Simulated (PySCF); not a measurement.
β–Propiolactone, C₃H₄O₂, SMILES O=C1CCO1, point group Cs.

Force field and properties: PBE0/pcSseg-1 (PySCF, grid level 2). Vibrational terms come from second-order perturbation theory with semi-diagonal cubic constants, by steps of ±0.6 along the normal coordinates of each isotopologue. The parent has the commonest isotopes.

Equilibrium geometry (Å):

| atom | x | y | z |
| --- | --- | --- | --- |
| O1 | 2.1319 | -0.9893 | 0.0153 |
| C2 | 1.0107 | -0.6041 | 0.0182 |
| C3 | 0.2756 | 0.7190 | -0.1112 |
| C4 | -0.9638 | -0.1559 | 0.0518 |
| O5 | -0.1283 | -1.3396 | 0.1595 |
| H6 | 0.4891 | 1.4282 | 0.6932 |
| H7 | 0.4093 | 1.2107 | -1.0787 |
| H8 | -1.6252 | -0.2318 | -0.8153 |
| H9 | -1.5451 | -0.0131 | 0.9666 |

Task: Give the equilibrium and ground-state rotational constants (MHz) of parent; ¹³C at 2.

Result: 
```csv
species,Ae,Be,Ce,A0,B0,C0,Δ0 (u Å²),harmonic ZPE (cm⁻¹)
parent,12568,5299.4,3914.5,12461,5268.8,3888.6,-6.512,15185
¹³C at 2,12567,5282.7,3905.2,12461,5252.5,3879.7,-6.512,15129
```

Δ0 = Ic − Ia − Ib from the ground-state constants.

Task: How is the parent's vibrational correction B0 − Be made up?

Result: 
```json
{"axis": "a", "harmonic": "21.8", "Coriolis": "-18.7", "cubic": "-109", "total (MHz)": "-106"}
{"axis": "b", "harmonic": "6.04", "Coriolis": "-4.31", "cubic": "-32.3", "total (MHz)": "-30.6"}
{"axis": "c", "harmonic": "1.83", "Coriolis": "-0.774", "cubic": "-26.9", "total (MHz)": "-25.8"}
```

Task: And its quartic centrifugal distortion constants from the harmonic force field?

Result: Asymmetric top, A reduction, Ir representation: ΔJ = 0.648 kHz, ΔJK = 3.72 kHz, ΔK = 4.06 kHz, δJ = 0.165 kHz, δK = 2.18 kHz.

A mode lies under 250 cm⁻¹, where this perturbation treatment is rough.

Timing: the PySCF run behind this (9 atoms in its input) took 13 min of wall time on one thread of Arm Neoverse V2, with a peak memory of 0.57 GiB. The host was shared with other jobs, which can slow a run.
